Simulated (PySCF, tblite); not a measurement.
# C5H8: diradical character, part 2 of 3

tblite 0.8.0 and PySCF 2.14.0. Atoms count from 0.

### Step 8. Diradical character: r2SCAN/def2-SVP, geometry of multiplicity 3

The job: settings as JSON, then the geometry in Å.

```
{"job": {"kind": "bs", "xc": "r2SCAN", "basis": "def2-SVP", "rks": true, "grid": 2}, "charge": 0, "high_spin_multiplicity": 3}
C     -0.450202     1.172156     0.067749
C      0.969287     0.746245     0.238710
C      0.957071    -0.792574     0.098577
C     -0.451932    -1.149994    -0.236658
C     -1.356099     0.033691    -0.250985
H     -0.783881     2.208243     0.152050
H      1.628811     1.215746    -0.517324
H      1.382140     1.068370     1.213227
H      1.666562    -1.140685    -0.675826
H      1.291319    -1.287117     1.031537
H     -0.791156    -2.174493    -0.401953
H     -2.196212    -0.060062     0.475460
H     -1.874484     0.161545    -1.229920
```

Level: r2SCAN/def2-SVP high-spin, broken-symmetry and restricted single points, gas phase.

Standard output:

```text
high-spin state, multiplicity 3
final grid: 99016 points
cycle   1  E = -194.9689706687  dE = -1.956e-02  |g| = 7.203e-02  |ddm| = 4.956e-01
cycle   2  E = -194.9661913239  dE =  2.779e-03  |g| = 1.025e-01  |ddm| = 1.877e-01
cycle   3  E = -194.9718926632  dE = -5.701e-03  |g| = 3.716e-03  |ddm| = 1.104e-01
cycle   4  E = -194.9719064212  dE = -1.376e-05  |g| = 2.007e-03  |ddm| = 8.208e-03
cycle   5  E = -194.9719090934  dE = -2.672e-06  |g| = 1.076e-03  |ddm| = 3.806e-03
cycle   6  E = -194.9719097630  dE = -6.696e-07  |g| = 2.723e-04  |ddm| = 1.586e-03
cycle   7  E = -194.9719098115  dE = -4.843e-08  |g| = 6.629e-05  |ddm| = 4.739e-04
cycle   8  E = -194.9719098136  dE = -2.160e-09  |g| = 3.503e-05  |ddm| = 1.228e-04
converged SCF energy = -194.9719098136

broken-symmetry state, M_S = 0, start: spins of the second site flipped
final grid: 99016 points
cycle   1  E = -194.9701126762  dE = -5.321e-03  |g| = 1.436e-02  |ddm| = 2.563e-01
cycle   2  E = -194.9703488816  dE = -2.362e-04  |g| = 5.352e-03  |ddm| = 3.290e-02
cycle   3  E = -194.9703712539  dE = -2.237e-05  |g| = 5.289e-03  |ddm| = 1.589e-02
cycle   4  E = -194.9703879835  dE = -1.673e-05  |g| = 9.918e-04  |ddm| = 7.446e-03
cycle   5  E = -194.9703888229  dE = -8.394e-07  |g| = 3.701e-04  |ddm| = 2.197e-03
cycle   6  E = -194.9703889489  dE = -1.260e-07  |g| = 8.674e-05  |ddm| = 9.250e-04
cycle   7  E = -194.9703889530  dE = -4.070e-09  |g| = 5.739e-05  |ddm| = 1.668e-04
converged SCF energy = -194.9703889530

<S^2> high spin = 2.0148, broken symmetry = 1.0124
E(HS) - E(BS) = -333.79 cm-1
J_noodleman = 333.79 cm-1
J_unprojected = 166.90 cm-1
J_yamaguchi = 332.99 cm-1

restricted closed-shell singlet
final grid: 99016 points
cycle   1  E = -194.8489465914  dE =  5.467e-02  |g| = 3.972e-01  |ddm| = 2.338e+00
cycle   2  E = -194.2968176073  dE =  5.521e-01  |g| = 1.368e+00  |ddm| = 2.403e+00
cycle   3  E = -194.6915603105  dE = -3.947e-01  |g| = 6.972e-01  |ddm| = 9.289e-01
cycle   4  E = -194.6646840164  dE =  2.688e-02  |g| = 7.364e-01  |ddm| = 2.392e+00
cycle   5  E = -194.7037318862  dE = -3.905e-02  |g| = 6.417e-01  |ddm| = 2.488e-01
cycle   6  E = -194.6599617455  dE =  4.377e-02  |g| = 7.365e-01  |ddm| = 2.525e-01
cycle   7  E = -194.5947992535  dE =  6.516e-02  |g| = 8.712e-01  |ddm| = 2.392e-01
cycle   8  E = -194.7020834966  dE = -1.073e-01  |g| = 6.500e-01  |ddm| = 2.428e+00
cycle   9  E = -194.7362226425  dE = -3.414e-02  |g| = 5.855e-01  |ddm| = 4.154e-01
cycle  10  E = -194.6506623675  dE =  8.556e-02  |g| = 7.663e-01  |ddm| = 5.080e-01
cycle  11  E = -194.5844347179  dE =  6.623e-02  |g| = 8.923e-01  |ddm| = 2.386e-01
cycle  12  E = -194.6470164732  dE = -6.258e-02  |g| = 7.694e-01  |ddm| = 1.979e-01
cycle  13  E = -194.6435688617  dE =  3.448e-03  |g| = 7.797e-01  |ddm| = 2.428e+00
cycle  14  E = -194.5995205074  dE =  4.405e-02  |g| = 8.616e-01  |ddm| = 1.757e-01
cycle  15  E = -194.5391277821  dE =  6.039e-02  |g| = 9.670e-01  |ddm| = 2.026e-01
cycle  16  E = -194.5645577538  dE = -2.543e-02  |g| = 9.241e-01  |ddm| = 8.902e-02
cycle  17  E = -194.6121244357  dE = -4.757e-02  |g| = 8.357e-01  |ddm| = 1.439e-01
cycle  18  E = -194.6779348651  dE = -6.581e-02  |g| = 7.036e-01  |ddm| = 2.494e-01
cycle  19  E = -194.7823150706  dE = -1.044e-01  |g| = 5.296e-01  |ddm| = 2.265e+00
cycle  20  E = -194.5919739379  dE =  1.903e-01  |g| = 8.789e-01  |ddm| = 9.064e-01
cycle  21  E = -194.6000152971  dE = -8.041e-03  |g| = 8.640e-01  |ddm| = 2.845e-02
cycle  22  E = -194.5817143261  dE =  1.830e-02  |g| = 8.964e-01  |ddm| = 6.914e-02
cycle  23  E = -194.5772175166  dE =  4.497e-03  |g| = 9.051e-01  |ddm| = 2.135e-02
cycle  24  E = -194.6066268521  dE = -2.941e-02  |g| = 8.469e-01  |ddm| = 9.413e-02
cycle  25  E = -194.6757965003  dE = -6.917e-02  |g| = 7.123e-01  |ddm| = 3.252e-01
cycle  26  E = -194.6139656633  dE =  6.183e-02  |g| = 8.414e-01  |ddm| = 2.423e+00
cycle  27  E = -194.5803697643  dE =  3.360e-02  |g| = 9.032e-01  |ddm| = 1.086e-01
cycle  28  E = -194.7030849043  dE = -1.227e-01  |g| = 6.485e-01  |ddm| = 4.609e-01
cycle  29  E = -194.6381791389  dE =  6.491e-02  |g| = 7.917e-01  |ddm| = 2.399e+00
cycle  30  E = -194.6817746446  dE = -4.360e-02  |g| = 6.950e-01  |ddm| = 1.389e-01
cycle  31  E = -194.8869057419  dE = -2.051e-01  |g| = 2.465e-01  |ddm| = 1.949e+00
cycle  32  E = -194.6999232619  dE =  1.870e-01  |g| = 6.511e-01  |ddm| = 1.483e+00
cycle  33  E = -194.7213108999  dE = -2.139e-02  |g| = 6.082e-01  |ddm| = 1.836e-01
cycle  34  E = -194.7163228286  dE =  4.988e-03  |g| = 6.158e-01  |ddm| = 2.380e+00
cycle  35  E = -194.7098963967  dE =  6.426e-03  |g| = 6.318e-01  |ddm| = 3.346e-02
SCF not converged, last energy = -194.7098963967
restart with level shift 0.3
final grid: 99016 points
cycle   1  E = -194.9076791972  dE = -4.065e-03  |g| = 4.860e-02  |ddm| = 2.002e-01
cycle   2  E = -194.9082619176  dE = -5.827e-04  |g| = 4.044e-02  |ddm| = 7.772e-02
cycle   3  E = -194.9086827688  dE = -4.209e-04  |g| = 1.203e-02  |ddm| = 3.530e-02
cycle   4  E = -194.9087192507  dE = -3.648e-05  |g| = 6.193e-03  |ddm| = 1.644e-02
cycle   5  E = -194.9087318567  dE = -1.261e-05  |g| = 1.339e-03  |ddm| = 6.794e-03
cycle   6  E = -194.9087333582  dE = -1.501e-06  |g| = 8.929e-04  |ddm| = 2.918e-03
cycle   7  E = -194.9087337746  dE = -4.164e-07  |g| = 7.430e-04  |ddm| = 1.847e-03
cycle   8  E = -194.9087339945  dE = -2.199e-07  |g| = 2.264e-04  |ddm| = 1.312e-03
cycle   9  E = -194.9087340276  dE = -3.316e-08  |g| = 1.962e-04  |ddm| = 7.773e-04
cycle  10  E = -194.9087340501  dE = -2.250e-08  |g| = 1.401e-04  |ddm| = 4.065e-04
...
cycle  17  E = -194.9087340676  dE = -7.788e-10  |g| = 1.403e-04  |ddm| = 2.870e-05
cycle  18  E = -194.9087340669  dE =  7.089e-10  |g| = 1.510e-04  |ddm| = 2.420e-05
cycle  19  E = -194.9087340664  dE =  4.470e-10  |g| = 1.571e-04  |ddm| = 1.935e-05
cycle  20  E = -194.9087340675  dE = -1.081e-09  |g| = 1.455e-04  |ddm| = 1.498e-05
cycle  21  E = -194.9087340685  dE = -9.360e-10  |g| = 1.361e-04  |ddm| = 1.349e-05
cycle  22  E = -194.9087340693  dE = -8.689e-10  |g| = 1.274e-04  |ddm| = 1.583e-05
cycle  23  E = -194.9087340692  dE =  1.772e-10  |g| = 1.319e-04  |ddm| = 1.522e-05
cycle  24  E = -194.9087340703  dE = -1.110e-09  |g| = 1.196e-04  |ddm| = 2.272e-05
cycle  25  E = -194.9087340713  dE = -1.058e-09  |g| = 1.066e-04  |ddm| = 1.840e-05
cycle  26  E = -194.9087340723  dE = -9.278e-10  |g| = 9.456e-05  |ddm| = 1.804e-05
level shift removed, Fock matrix diagonalised once more
converged SCF energy = -194.9087340723
```

It took 66 s on 1 thread of Arm Neoverse V2, shared host; peak memory 0.5 GiB.

From this job:

```
                                                                           quantity          value
                                                                      J (Yamaguchi)       333 cm⁻¹
                                                      low less high spin, projected   1.9 kcal/mol
closed shell less high spin (no spin gap: the broken-symmetry state lies far lower)  39.6 kcal/mol
```

### Step 9. Diradical character: M06-2X/def2-SV(P), other SCF options, geometry of multiplicity 3

Settings changed since step 8:

```diff
@@ -1,2 +1,2 @@
-{"job": {"kind": "bs", "xc": "r2SCAN", "basis": "def2-SVP", "rks": true, "grid": 2}, "charge": 0, "high_spin_multiplicity": 3}
+{"job": {"kind": "bs", "xc": "M06-2X", "basis": "def2-SV(P)", "rks": true, "grid": 2, "x2c": false, "scf": {"level_shift": 0.3, "max_cycle": 88}}, "charge": 0, "high_spin_multiplicity": 3}
 C     -0.450202     1.172156     0.067749
```

Level: M06-2X/def2-SV(P) high-spin, broken-symmetry and restricted single points, gas phase.

Standard output:

```text
high-spin state, multiplicity 3
final grid: 99016 points
cycle   1  E = -194.9246933820  dE =  7.439e-01  |g| = 1.839e-01  |ddm| = 2.514e+00
cycle   2  E = -194.9542169842  dE = -2.952e-02  |g| = 6.859e-02  |ddm| = 2.418e-01
cycle   3  E = -194.9588947412  dE = -4.678e-03  |g| = 3.258e-02  |ddm| = 1.369e-01
cycle   4  E = -194.9601458784  dE = -1.251e-03  |g| = 1.296e-02  |ddm| = 5.489e-02
cycle   5  E = -194.9604922282  dE = -3.463e-04  |g| = 5.893e-03  |ddm| = 3.166e-02
cycle   6  E = -194.9605724795  dE = -8.025e-05  |g| = 2.573e-03  |ddm| = 1.587e-02
cycle   7  E = -194.9605888564  dE = -1.638e-05  |g| = 1.199e-03  |ddm| = 7.219e-03
cycle   8  E = -194.9605921316  dE = -3.275e-06  |g| = 5.703e-04  |ddm| = 3.363e-03
cycle   9  E = -194.9605928814  dE = -7.499e-07  |g| = 2.473e-04  |ddm| = 1.685e-03
cycle  10  E = -194.9605930316  dE = -1.501e-07  |g| = 1.066e-04  |ddm| = 8.013e-04
cycle  11  E = -194.9605930583  dE = -2.672e-08  |g| = 4.771e-05  |ddm| = 3.683e-04
cycle  12  E = -194.9605930636  dE = -5.328e-09  |g| = 2.014e-05  |ddm| = 1.859e-04
level shift removed, Fock matrix diagonalised once more
converged SCF energy = -194.9605930636

broken-symmetry state, M_S = 0, start: spins of the second site flipped
final grid: 99016 points
cycle   1  E = -194.9585715255  dE = -2.591e-03  |g| = 2.341e-02  |ddm| = 1.069e-01
cycle   2  E = -194.9591767247  dE = -6.052e-04  |g| = 1.208e-02  |ddm| = 5.025e-02
cycle   3  E = -194.9594041089  dE = -2.274e-04  |g| = 4.094e-03  |ddm| = 3.376e-02
cycle   4  E = -194.9594362178  dE = -3.211e-05  |g| = 1.741e-03  |ddm| = 1.285e-02
cycle   5  E = -194.9594424443  dE = -6.227e-06  |g| = 8.045e-04  |ddm| = 5.541e-03
cycle   6  E = -194.9594442869  dE = -1.843e-06  |g| = 4.239e-04  |ddm| = 3.055e-03
cycle   7  E = -194.9594449259  dE = -6.391e-07  |g| = 2.563e-04  |ddm| = 1.505e-03
cycle   8  E = -194.9594451727  dE = -2.468e-07  |g| = 1.629e-04  |ddm| = 8.639e-04
cycle   9  E = -194.9594452796  dE = -1.069e-07  |g| = 1.002e-04  |ddm| = 5.810e-04
cycle  10  E = -194.9594453205  dE = -4.089e-08  |g| = 5.845e-05  |ddm| = 3.624e-04
cycle  11  E = -194.9594453346  dE = -1.405e-08  |g| = 3.283e-05  |ddm| = 2.165e-04
cycle  12  E = -194.9594453389  dE = -4.349e-09  |g| = 1.814e-05  |ddm| = 1.203e-04
level shift removed, Fock matrix diagonalised once more
converged SCF energy = -194.9594453389

<S^2> high spin = 2.0110, broken symmetry = 1.0092
E(HS) - E(BS) = -251.90 cm-1
J_noodleman = 251.90 cm-1
J_unprojected = 125.95 cm-1
J_yamaguchi = 251.44 cm-1

restricted closed-shell singlet
final grid: 99016 points
cycle   1  E = -194.8893453107  dE = -5.186e-03  |g| = 4.813e-02  |ddm| = 2.100e-01
cycle   2  E = -194.8903501435  dE = -1.005e-03  |g| = 2.986e-02  |ddm| = 7.022e-02
cycle   3  E = -194.8906891119  dE = -3.390e-04  |g| = 1.006e-02  |ddm| = 3.665e-02
cycle   4  E = -194.8907515794  dE = -6.247e-05  |g| = 6.057e-03  |ddm| = 2.329e-02
cycle   5  E = -194.8907734612  dE = -2.188e-05  |g| = 1.914e-03  |ddm| = 9.612e-03
cycle   6  E = -194.8907775421  dE = -4.081e-06  |g| = 8.731e-04  |ddm| = 4.675e-03
cycle   7  E = -194.8907785862  dE = -1.044e-06  |g| = 4.821e-04  |ddm| = 2.753e-03
cycle   8  E = -194.8907789341  dE = -3.479e-07  |g| = 2.902e-04  |ddm| = 1.740e-03
cycle   9  E = -194.8907790707  dE = -1.367e-07  |g| = 3.385e-04  |ddm| = 1.582e-03
cycle  10  E = -194.8907791443  dE = -7.359e-08  |g| = 2.872e-04  |ddm| = 9.141e-04
cycle  11  E = -194.8907791758  dE = -3.146e-08  |g| = 2.904e-04  |ddm| = 7.095e-04
cycle  12  E = -194.8907791991  dE = -2.334e-08  |g| = 2.337e-04  |ddm| = 4.254e-04
cycle  13  E = -194.8907792128  dE = -1.366e-08  |g| = 1.818e-04  |ddm| = 2.808e-04
cycle  14  E = -194.8907792197  dE = -6.944e-09  |g| = 1.462e-04  |ddm| = 1.803e-04
cycle  15  E = -194.8907792236  dE = -3.818e-09  |g| = 1.206e-04  |ddm| = 1.170e-04
cycle  16  E = -194.8907792260  dE = -2.443e-09  |g| = 9.658e-05  |ddm| = 7.625e-05
level shift removed, Fock matrix diagonalised once more
converged SCF energy = -194.8907792260
```

Run time: 28 s. Hardware: 1 thread of Arm Neoverse V2, shared host; peak memory 0.54 GiB.

In short:

```
                                                                           quantity          value
                                                                      J (Yamaguchi)       251 cm⁻¹
                                                      low less high spin, projected   1.4 kcal/mol
closed shell less high spin (no spin gap: the broken-symmetry state lies far lower)  43.8 kcal/mol
```

### Step 10. Diradical character: HF/def2-SVP, other SCF options, geometry of multiplicity 3

Settings changed since step 9:

```diff
@@ -1,2 +1,2 @@
-{"job": {"kind": "bs", "xc": "M06-2X", "basis": "def2-SV(P)", "rks": true, "grid": 2, "x2c": false, "scf": {"level_shift": 0.3, "max_cycle": 88}}, "charge": 0, "high_spin_multiplicity": 3}
+{"job": {"kind": "bs", "xc": "HF", "basis": "def2-SVP", "rks": true, "grid": 1, "scf": {"conv": 1e-06, "max_cycle": 93}}, "charge": 0, "high_spin_multiplicity": 3}
 C     -0.450202     1.172156     0.067749
```

Level: HF/def2-SVP high-spin, broken-symmetry and restricted single points, gas phase.

Standard output:

```text
high-spin state, multiplicity 3
final grid: 45680 points
cycle   1  E = -193.6851903357  dE =  9.763e-01  |g| = 2.940e-01  |ddm| = 2.521e+00
cycle   2  E = -193.7603661110  dE = -7.518e-02  |g| = 1.007e-01  |ddm| = 4.986e-01
cycle   3  E = -193.7702884587  dE = -9.922e-03  |g| = 4.392e-02  |ddm| = 2.101e-01
cycle   4  E = -193.7719970146  dE = -1.709e-03  |g| = 1.569e-02  |ddm| = 7.441e-02
cycle   5  E = -193.7723972572  dE = -4.002e-04  |g| = 6.821e-03  |ddm| = 3.437e-02
cycle   6  E = -193.7724828657  dE = -8.561e-05  |g| = 2.439e-03  |ddm| = 1.887e-02
cycle   7  E = -193.7724939909  dE = -1.113e-05  |g| = 8.862e-04  |ddm| = 7.344e-03
cycle   8  E = -193.7724953624  dE = -1.372e-06  |g| = 3.533e-04  |ddm| = 2.526e-03
cycle   9  E = -193.7724955983  dE = -2.359e-07  |g| = 1.245e-04  |ddm| = 1.157e-03
converged SCF energy = -193.7724955983

broken-symmetry state, M_S = 0, start: spins of the second site flipped
final grid: 45680 points
cycle   1  E = -193.7684903678  dE = -7.918e-03  |g| = 3.700e-02  |ddm| = 2.517e-01
cycle   2  E = -193.7698410582  dE = -1.351e-03  |g| = 1.919e-02  |ddm| = 8.219e-02
cycle   3  E = -193.7704288821  dE = -5.878e-04  |g| = 7.594e-03  |ddm| = 5.379e-02
cycle   4  E = -193.7705405758  dE = -1.117e-04  |g| = 3.162e-03  |ddm| = 2.223e-02
cycle   5  E = -193.7705564963  dE = -1.592e-05  |g| = 1.121e-03  |ddm| = 8.787e-03
cycle   6  E = -193.7705593039  dE = -2.808e-06  |g| = 4.702e-04  |ddm| = 3.801e-03
cycle   7  E = -193.7705597243  dE = -4.204e-07  |g| = 2.186e-04  |ddm| = 1.361e-03
converged SCF energy = -193.7705597243

<S^2> high spin = 2.0321, broken symmetry = 1.0263
E(HS) - E(BS) = -424.88 cm-1
J_noodleman = 424.88 cm-1
J_unprojected = 212.44 cm-1
J_yamaguchi = 422.41 cm-1

restricted closed-shell singlet
final grid: 45680 points
cycle   1  E = -193.6164838691  dE = -1.715e-02  |g| = 6.184e-02  |ddm| = 3.497e-01
cycle   2  E = -193.6183612363  dE = -1.877e-03  |g| = 3.644e-02  |ddm| = 1.068e-01
cycle   3  E = -193.6187053583  dE = -3.441e-04  |g| = 2.167e-02  |ddm| = 6.355e-02
cycle   4  E = -193.6188604098  dE = -1.551e-04  |g| = 8.170e-03  |ddm| = 3.687e-02
cycle   5  E = -193.6188864879  dE = -2.608e-05  |g| = 1.289e-03  |ddm| = 1.265e-02
cycle   6  E = -193.6188876066  dE = -1.119e-06  |g| = 5.203e-04  |ddm| = 3.720e-03
cycle   7  E = -193.6188877665  dE = -1.599e-07  |g| = 3.213e-04  |ddm| = 1.365e-03
converged SCF energy = -193.6188877665
```

It took 2.9 s on 1 thread of Arm Neoverse V2, shared host; peak memory 0.54 GiB.

In short:

```
                                                                           quantity          value
                                                                      J (Yamaguchi)       422 cm⁻¹
                                                      low less high spin, projected   2.5 kcal/mol
closed shell less high spin (no spin gap: the broken-symmetry state lies far lower)  96.4 kcal/mol
```

(Continued in part 3 of 3.)
